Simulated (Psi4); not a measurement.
**AlSiNH8 (SMILES [AlH3-][NH2+][SiH3]), step by step**

Wanted: a structure relaxation (singlet AlSiNH8, B3LYP/def2-SVPD), then a single-point energy (doublet [AlSiNH8]+, UB3LYP/def2-SVPD), then a structure relaxation (doublet [AlSiNH8]+, UB3LYP/def2-SVPD), then a single-point energy (doublet [AlSiNH8]−, UB3LYP/def2-SVPD), then a geometry optimisation (doublet [AlSiNH8]−, UB3LYP/def2-SVPD) of AlH8NSi. 

Program for the calculation: Psi4 1.11.

## 1. The molecule

The species is AlSiNH8 (11 atoms), meant as a singlet with charge 0. SMILES: `[AlH3-][NH2+][SiH3]`. The shape is that of a PBE0-D4/def2-TZVP optimisation. The run starts from this shape.

Bond lengths: Al1–N2 2.069 Å, N2–Si3 1.792 Å, Al1–H4 1.609 Å, Al1–H5 1.602 Å, Al1–H6 1.601 Å, N2–H7 1.016 Å, N2–H8 1.016 Å, Si3–H9 1.487 Å, Si3–H10 1.476 Å, Si3–H11 1.475 Å. Some angles: Al1–N2–Si3 109.4°, Al1–N2–H7 107.3°, Al1–N2–H8 107.7°, Si3–N2–H7 112.7°, Si3–N2–H8 112.4°, N2–Al1–H4 97.1°, N2–Al1–H5 100.0°, N2–Al1–H6 101.1°, N2–Si3–H9 108.4°, N2–Si3–H10 107.2°.

## 2. A structure relaxation at B3LYP/def2-SVPD (density fitting) (run 1)

The input, alh8nsi.xyz:

```xyz
11
AlH8NSi
Al    -0.900100     1.211100    -0.740800
N     -0.028300     0.143500     0.802700
Si     0.876200    -1.248700     0.128600
H     -0.721100     0.091900    -1.882400
H      0.093800     2.465300    -0.806700
H     -2.377200     1.435300    -0.165100
H      0.566700     0.786500     1.316700
H     -0.768500    -0.144800     1.435900
H      1.651500    -1.882900     1.228300
H      1.794800    -0.716800    -0.896700
H     -0.122500    -2.197400    -0.400100
```

The input, calc.py:

```python
import psi4

psi4.set_memory('1600 MB')
psi4.set_num_threads(1)
psi4.core.set_output_file('alh8nsi.out', False)

with open('alh8nsi.xyz') as f:
    atoms = ''.join(f.readlines()[2:])
molecule = psi4.geometry('0 1\n' + atoms + 'symmetry c1')

e_tot, wfn = psi4.optimize('b3lyp/def2-SVPD', molecule=molecule, return_wfn=True)
print(f'total energy {e_tot:.8f} hartree = {e_tot * 27.211386:.5f} eV')
molecule.save_xyz_file('final.xyz', False)
```

Launch:

```console
python calc.py
```

alh8nsi.out:

```text
gradient() will perform analytic gradient computation.

   => Loading Basis Set <=

    Name: DEF2-SVPD
    Role: ORBITAL
    Keyword: BASIS

         ---------------------------------------------------------
                                   SCF
                              RKS Reference
                        1 Threads,   1525 MiB Core
         ---------------------------------------------------------

  ==> Geometry <==

    Molecular point group: c1
    Full point group: C1

    Geometry (in Angstrom), charge = 0, multiplicity = 1:

       Center              X                  Y                   Z               Mass
    ------------   -----------------  -----------------  -----------------  -----------------
         AL          -0.899443486929     1.216451314949    -0.671714456535    26.981538530000
         N           -0.027643486929     0.148851314949     0.871785543465    14.003074004430
         SI           0.876856513071    -1.243348685051     0.197685543465    27.976926534650
[... 7 lines of this table left out ...]
         H           -0.121843486929    -2.192048685051    -0.331014456535     1.007825032230

  Running in c1 symmetry.

  Rotational constants: A =      0.52941  B =      0.09993  C =      0.09158 [cm^-1]
  Rotational constants: A =  15871.41623  B =   2995.95402  C =   2745.55930 [MHz]
  Nuclear repulsion =  154.212906456631003

  Charge       = 0
  Multiplicity = 1
  Electrons    = 42
  Nalpha       = 21
  Nbeta        = 21

  ==> Algorithm <==

  SCF Algorithm Type is DF.
  DIIS enabled.
  MOM disabled.
  Fractional occupation disabled.
  Guess Type is SAD.
  Energy threshold   = 1.00e-08
  Density threshold  = 1.00e-08
  Integral threshold = 1.00e-12

  ==> Primary Basis <==

  Basis Set: DEF2-SVPD
    Blend: DEF2-SVPD
    Number of shells: 60
    Number of basis functions: 132
    Number of Cartesian functions: 138
    Spherical Harmonics?: true
    Max angular momentum: 2

  ==> DFT Potential <==

   => LibXC <=

    Version 7.1.2

   => Composite Functional: B3LYP <=

    B3LYP Hyb-GGA Exchange-Correlation Functional

    Deriv               =              1
    GGA                 =           TRUE
    Meta                =          FALSE

    Exchange Hybrid     =           TRUE
    MP2 Hybrid          =          FALSE

   => Exchange Functionals <=

    0.0800   Slater exchange
    0.7200         Becke 88

   => Exact (HF) Exchange <=

    0.2000               HF

   => Correlation Functionals <=

    0.1900   Vosko, Wilk & Nusair (VWN5_RPA)
    0.8100   Lee, Yang & Parr

   => LibXC Density Thresholds  <==

    XC_HYB_GGA_XC_B3LYP:  1.00E-15

   => Molecular Quadrature <=

    Radial Scheme          =       TREUTLER
    Pruning Scheme         =           NONE
    Nuclear Scheme         =       TREUTLER

    Blocking Scheme        =         OCTREE
    BS radius alpha        =              1
    Pruning alpha          =              1
    Radial Points          =             75
    Spherical Points       =            302
    Total Points           =         238332
    Total Blocks           =           1811
    Max Points             =            256
    Max Functions          =            131
    Weights Tolerance      =       1.00E-15

   => Loading Basis Set <=

    Name: (DEF2-SVPD AUX)
    Role: JKFIT
    Keyword: DF_BASIS_SCF

  ==> Integral Setup <==

  DFHelper Memory: AOs need 0.067 GiB; user supplied 0.320 GiB.
  SCF_SUBTYPE=INCORE selected. In-core MEM_DF algorithm will be used.
  Using in-core AOs.

  ==> MemDFJK: Density-Fitted J/K Matrices <==

    J tasked:                   Yes
    K tasked:                   Yes
    wK tasked:                   No
    Memory [MiB]:               327
    Algorithm:                 Core
    Schwarz Cutoff:           1E-12
    Mask sparsity (%):       1.0560
    Fitting Condition:        1E-10

   => Auxiliary Basis Set <=

  Basis Set: (DEF2-SVPD AUX)
    Blend: DEF2-UNIVERSAL-JKFIT
    Number of shells: 149
    Number of basis functions: 477
    Number of Cartesian functions: 563
    Spherical Harmonics?: true
    Max angular momentum: 4

  Cached 100.0% of DFT collocation blocks in 0.798 [GiB].

  Minimum eigenvalue in the overlap matrix is 1.4678196605E-04.
  Reciprocal condition number of the overlap matrix is 1.5555758959E-05.
    Using symmetric orthogonalization.

  ==> Pre-Iterations <==

  SCF Guess: Superposition of Atomic Densities via on-the-fly atomic UHF (no occupation information).

   -------------------------
    Irrep   Nso     Nmo
   -------------------------
     A        132     132
   -------------------------
    Total     132     132
   -------------------------

  ==> Iterations <==

                           Total Energy        Delta E     RMS |[F,P]|

   @DF-RKS iter SAD:  -590.73419739524775   -5.90734e+02   0.00000e+00
   @DF-RKS iter   1:  -591.13004875737965   -3.95851e-01   5.07841e-03 DIIS/ADIIS
   @DF-RKS iter   2:  -590.90940818948013    2.20641e-01   7.12781e-03 DIIS/ADIIS
   @DF-RKS iter   3:  -591.34055874748128   -4.31151e-01   5.99407e-04 DIIS/ADIIS
   @DF-RKS iter   4:  -591.34430761486306   -3.74887e-03   1.07820e-04 DIIS/ADIIS
   @DF-RKS iter   5:  -591.34445274887537   -1.45134e-04   2.70663e-05 DIIS
   @DF-RKS iter   6:  -591.34446118906646   -8.44019e-06   3.01242e-06 DIIS
   @DF-RKS iter   7:  -591.34446131726736   -1.28201e-07   6.47615e-07 DIIS
   @DF-RKS iter   8:  -591.34446132256164   -5.29428e-09   1.36279e-07 DIIS
   @DF-RKS iter   9:  -591.34446132277048   -2.08843e-10   2.17349e-08 DIIS
   @DF-RKS iter  10:  -591.34446132277742   -6.93490e-12   3.87121e-09 DIIS
  Energy and wave function converged.

  ==> Post-Iterations <==

[... 30 lines left out ...]
  @DF-RKS Final Energy:  -591.34446132277742
[... 6 lines left out ...]
    DFT Exchange-Correlation Energy =     -39.9147745783475258
[... 17 lines left out ...]
 Dipole X            :         -0.1753199            0.9684347            0.7931148
[... 123 lines left out ...]
	                                 ==> Convergence Check <==
[... 89 lines left out ...]
    Weights Tolerance      =       1.00E-15
[... 60 lines left out ...]
   @DF-RKS iter   2:  -591.34469914461204    2.01724e-04   2.32362e-04 DIIS/ADIIS
[... 3 lines left out ...]
   @DF-RKS iter   6:  -591.34514980660663   -3.51508e-09   9.10204e-08 DIIS
[... 9 lines left out ...]
    Final Occupation by Irrep:
[... 11 lines left out ...]
    Two-Electron Energy =                 416.0111534084279015
[... 3 lines left out ...]
    Total Energy =                       -591.3451498067324792
[... 59 lines left out ...]
    Weights Tolerance      =       1.00E-15
[... 56 lines left out ...]
	  Convergence Criteria     1.00e-06 *    3.00e-04 *             o    1.20e-03 *             o
[... 109 lines left out ...]
   @DF-RKS iter   1:  -591.34519848429966   -4.48000e-03   4.17402e-05 DIIS
[... 3 lines left out ...]
   @DF-RKS iter   5:  -591.34521878019871   -9.23922e-09   1.84038e-07 DIIS
[... 9 lines left out ...]
    Final Occupation by Irrep:
[... 11 lines left out ...]
    Two-Electron Energy =                 415.5511008457631874
[... 3 lines left out ...]
    Total Energy =                       -591.3452187806759639
[... 59 lines left out ...]
    Weights Tolerance      =       1.00E-15
[... 56 lines left out ...]
	  Convergence Criteria     1.00e-06 *    3.00e-04 *             o    1.20e-03 *             o
[... 92 lines left out ...]
   @DF-RKS iter   1:  -591.34523563886660   -1.88822e-03   1.60362e-05 DIIS
[... 3 lines left out ...]
   @DF-RKS iter   5:  -591.34523900659519   -3.08012e-09   1.22726e-07 DIIS
[... 9 lines left out ...]
    Final Occupation by Irrep:
[... 11 lines left out ...]
    Two-Electron Energy =                 415.3748500805006643
[... 3 lines left out ...]
    Total Energy =                       -591.3452390067842543
[... 59 lines left out ...]
    Weights Tolerance      =       1.00E-15
[... 56 lines left out ...]
	  Convergence Criteria     1.00e-06 *    3.00e-04 *             o    1.20e-03 *             o
[... 92 lines left out ...]
   @DF-RKS iter   1:  -591.34524531633303   -1.33453e-03   7.95778e-06 DIIS
[... 3 lines left out ...]
   @DF-RKS iter   5:  -591.34524614801160   -1.55717e-09   7.76375e-08 DIIS
[... 14 lines left out ...]
  @DF-RKS Final Energy:  -591.34524614808106
[... 6 lines left out ...]
    DFT Exchange-Correlation Energy =     -39.8968221372882113
[... 17 lines left out ...]
 Dipole X            :         -0.1072376            0.9692760            0.8620384
[... 92 lines left out ...]
	                                 ==> Convergence Check <==
[... 78 lines left out ...]
    Weights Tolerance      =       1.00E-15
[... 34 lines left out ...]
   @DF-RKS iter   2:  -591.34524822346953   -1.76838e-07   5.56276e-06 DIIS
[... 3 lines left out ...]
   @DF-RKS iter   6:  -591.34524848826027   -3.99041e-11   5.93609e-09 DIIS
[... 17 lines left out ...]
    Nuclear Repulsion Energy =            151.6247470422197239
[... 3 lines left out ...]
    Empirical Dispersion Energy =           0.0000000000000000
[... 17 lines left out ...]
 Dipole Y            :          0.1622197           -1.2556989           -1.0934791
[... 93 lines left out ...]
	Measures of convergence in internal coordinates in au.
[... 96 lines left out ...]
                           Total Energy        Delta E     RMS |[F,P]|
[... 4 lines left out ...]
   @DF-RKS iter   3:  -591.34524895867867   -6.94359e-08   8.23706e-07 DIIS
[... 3 lines left out ...]
  Energy and wave function converged.
[... 19 lines left out ...]
    Virtual:

      22A     -0.038366    23A      0.001894    24A      0.015180
      25A      0.020136    26A      0.030325    27A      0.037117
      28A      0.046913    29A      0.052010    30A      0.059448
[... 33 lines of this table left out ...]
     130A      2.750792   131A      3.144442   132A      3.479280

    Final Occupation by Irrep:
              A
    DOCC [    21 ]
    NA   [    21 ]
    NB   [    21 ]

  @DF-RKS Final Energy:  -591.34524896411085

   => Energetics <=

    Nuclear Repulsion Energy =            151.6112290399756262
    One-Electron Energy =               -1118.3148207146487039
    Two-Electron Energy =                 415.2551599460878151
    DFT Exchange-Correlation Energy =     -39.8968172355254538
    Empirical Dispersion Energy =           0.0000000000000000
    VV10 Nonlocal Energy =                  0.0000000000000000
    Total Energy =                       -591.3452489641107377

Computation Completed

Properties will be evaluated at   0.000000,   0.000000,   0.000000 [a0]

Properties computed using the SCF density matrix

 Multipole Moments:

 ------------------------------------------------------------------------------------
     Multipole            Electronic (a.u.)      Nuclear  (a.u.)        Total (a.u.)
 ------------------------------------------------------------------------------------

 L = 1.  Multiply by 2.5417464519 to convert [e a0] to [Debye]
 Dipole X            :         -0.1011300            0.9673682            0.8662382
 Dipole Y            :          0.1600169           -1.2530716           -1.0930546
 Dipole Z            :          0.3201981            1.0451069            1.3653050
 Magnitude           :                                                    1.9517159

 ------------------------------------------------------------------------------------

	total time  =          5 seconds =       0.08 minutes

         ------------------------------------------------------------
                                   SCF GRAD
         ------------------------------------------------------------

  ==> Geometry <==

    Molecular point group: c1
    Full point group: C1

    Geometry (in Angstrom), charge = 0, multiplicity = 1:

       Center              X                  Y                   Z               Mass
    ------------   -----------------  -----------------  -----------------  -----------------
         AL          -0.935037853637     1.259881717180    -0.689467927450    26.981538530000
         N           -0.023067394804     0.144764325233     0.845871817087    14.003074004430
         SI           0.910230947984    -1.285355121961     0.226065946458    27.976926534650
[... 7 lines of this table left out ...]
         H           -0.085390485612    -2.238991816324    -0.310947726592     1.007825032230

  Nuclear repulsion =  151.611229039975626

   => Molecular Quadrature <=

    Radial Scheme          =       TREUTLER
    Pruning Scheme         =           NONE
    Nuclear Scheme         =       TREUTLER

    Blocking Scheme        =         OCTREE
    BS radius alpha        =              1
    Pruning alpha          =              1
    Radial Points          =             75
    Spherical Points       =            302
    Total Points           =         238518
    Total Blocks           =           1827
    Max Points             =            256
    Max Functions          =            131
    Weights Tolerance      =       1.00E-15

  -Total Gradient:
     Atom            X                  Y                   Z
    ------   -----------------  -----------------  -----------------
       1        0.000008041887    -0.000015804811     0.000006686090
       2        0.000010394076     0.000016347409    -0.000065524898
       3       -0.000031259026     0.000056713394     0.000042293621
[... 7 lines of this table left out ...]
      11        0.000005845627    -0.000013205748    -0.000002435255

	total time  =          2 seconds =       0.03 minutes

    			-----------------------------------------

    			 OPTKING 3.0: for geometry optimizations

    			        with contributions from

    			-----------------------------------------

	                            ===> Fragment 1 <==

	 Z (Atomic Numbers)          Masses                          Geom
	      13.000000            26.981539         -1.76696546  2.38083140 -1.30290556
	       7.000000            14.003074         -0.04359106  0.27356493  1.59846607
	      14.000000            27.976927          1.72008720 -2.42896915  0.42720273
[... 7 lines of this table left out ...]
	       1.000000             1.007825         -0.16136463 -4.23108133 -0.58760604

	 - Coordinate -           - BOHR/RAD -       - ANG/DEG -
	 R(1,2)           =         3.978511           2.105337
	 R(1,4)           =         3.030486           1.603664
	 R(1,5)           =         3.023893           1.600175
[... 42 lines of this table left out ...]
	 D(8,2,3,11)      =         0.910676          52.177884

	        --- Internal Coordinate Step in ANG or DEG, aJ/ANG or AJ/DEG ---
	-------------------------------------------------------------------------------
	           Coordinate      Previous         Force          Change          New
	           ----------      --------        ------          ------        ------
	               R(1,2)       2.10534        0.00011        0.00005       2.10539
	               R(1,4)       1.60366        0.00007        0.00004       1.60370
	               R(1,5)       1.60018        0.00000        0.00001       1.60019
[... 42 lines of this table left out ...]
	          D(8,2,3,11)      52.17788       -0.00000        0.15406      52.33194
	-------------------------------------------------------------------------------

	                                 ==> Convergence Check <==

	Measures of convergence in internal coordinates in au.

	Criteria marked as inactive (o), active & met (*), and active & unmet ( ).

	----------------------------------------------------------------------------------------------
	   Step    Total Energy     Delta E     Max Force     RMS Force      Max Disp      RMS Disp
	----------------------------------------------------------------------------------------------
	  Convergence Criteria     1.00e-06 *    3.00e-04 *             o    1.20e-03 *             o
	----------------------------------------------------------------------------------------------
	     7    -591.34524896   -4.76e-07 *    4.53e-05 *    1.43e-05 o    7.08e-03      3.31e-03 o  ~
	----------------------------------------------------------------------------------------------

Next Geometry in Ang
	Fragment 1 (Ang)

	   Al  -0.9352725605   1.2596240478  -0.6893497207
	    N  -0.0210302439   0.1458055101   0.8456511575
	   Si   0.9092998165  -1.2864845519   0.2262627515
[... 7 lines of this table left out ...]
	    H  -0.0884851604  -2.2377272348  -0.3109187372

    Final optimized geometry and variables:
    Molecular point group: c1
    Full point group: C1

    Geometry (in Angstrom), charge = 0, multiplicity = 1:

    AL          -0.935037853637     1.259881717180    -0.689467927450
    N           -0.023067394804     0.144764325233     0.845871817087
    SI           0.910230947984    -1.285355121961     0.226065946458
[... 7 lines of this table left out ...]
    H           -0.085390485612    -2.238991816324    -0.310947726592

[set-up sections that repeat, and orbital energies of the middle runs, are left out above]
```

The script printed:

```text
Some dependencies such as QCElemental have not yet finished migration to pydantic v2. If issues are encountered please downgrade pydantic or upgrade QCElemental as appropriate
	Previous geometry is closer to target in internal coordinates, so using that one.

	Best geometry has RMS(Delta(q)) = 5.26e-07

Optimizer: Optimization complete!
total energy -591.34524896 hartree = -16091.32383 eV
```

Wall time 59 s (1 thread of AMD EPYC 9R45 (Zen 5), shared host); peak memory 1.2 GiB.

Step by step:

```
step  energy from the first frame kept (eV)  largest force (eV/Å)
   0                                 0.0000                0.5609
   1                                -0.0187                0.1575
   2                                -0.0206                0.0582
   3                                -0.0212                0.0412
   4                                -0.0214                0.0232
   5                                -0.0214                0.0064
   6                                -0.0214                0.0040
```

After the run. Bond lengths: Al1–N2 2.105 Å, N2–Si3 1.817 Å, Al1–H4 1.604 Å, Al1–H5 1.600 Å, Al1–H6 1.600 Å, N2–H7 1.022 Å, N2–H8 1.022 Å, Si3–H9 1.490 Å, Si3–H10 1.480 Å, Si3–H11 1.480 Å. Some angles: Al1–N2–Si3 113.0°, Al1–N2–H7 106.0°, Al1–N2–H8 106.6°, Si3–N2–H7 112.4°, Si3–N2–H8 112.1°, N2–Al1–H4 98.7°, N2–Al1–H5 99.6°, N2–Al1–H6 100.2°, N2–Si3–H9 108.7°, N2–Si3–H10 106.9°.

## 3. The doublet cation: the energy at UB3LYP/def2-SVPD (density fitting) (run 2)

The input, alh8nsi.xyz:

```xyz
11
AlH8NSi
Al    -0.935694     1.254530    -0.758553
N     -0.023724     0.139413     0.776786
Si     0.909574    -1.290706     0.156980
H     -0.796111     0.189228    -1.949094
H      0.051459     2.513384    -0.795632
H     -2.392009     1.462338    -0.129694
H      0.566067     0.796535     1.290961
H     -0.769032    -0.137013     1.418808
H      1.659171    -1.900746     1.290933
H      1.846889    -0.782133    -0.868829
H     -0.086047    -2.244343    -0.380033
```

The input, run.py:

```python
import psi4

psi4.set_memory('1600 MB')
psi4.set_num_threads(1)
psi4.core.set_output_file('psi4.out', False)

with open('alh8nsi.xyz') as f:
    atoms = ''.join(f.readlines()[2:])
molecule = psi4.geometry('1 2\n' + atoms + 'symmetry c1')

psi4.set_options({
    'basis': 'def2-SVPD',
    'reference': 'uks',
})

e = psi4.energy("b3lyp", molecule=molecule)
print(f'b3lyp energy: {e:.10f} Eh')
```

Launch:

```console
python run.py
```

psi4.out, shortened:

```text
[...]
  Running in c1 symmetry.
[...]
  Nuclear repulsion =  151.611260663810782
[...]
  Multiplicity = 2
[...]
  Nalpha       = 21
  Nbeta        = 20
[...]
    Number of basis functions: 132
[...]
   @DF-UKS iter   1:  -590.81221280886768   -1.38893e-01   4.77597e-03 ADIIS/DIIS
[...]
   @DF-UKS iter  13:  -590.98805007490580   -1.60604e-07   7.90196e-07 DIIS
[...]
   @S^2 Observed:                7.606058299E-01
[...]
  @DF-UKS Final Energy:  -590.98805007490580
   => Energetics <=
    Nuclear Repulsion Energy =            151.6112606638107820
    One-Electron Energy =               -1109.8474899000616460
    Two-Electron Energy =                 406.9037296277361975
    DFT Exchange-Correlation Energy =     -39.6555504663911407
    Empirical Dispersion Energy =           0.0000000000000000
    VV10 Nonlocal Energy =                  0.0000000000000000
    Total Energy =                       -590.9880500749058001
[...]
```

Standard output:

```text
b3lyp energy: -590.9880500749 Eh
```

It took 20 s on 1 thread of AMD EPYC 9R45 (Zen 5), shared host; peak memory 1.1 GiB.

(Part 1 of 3 ends here.)
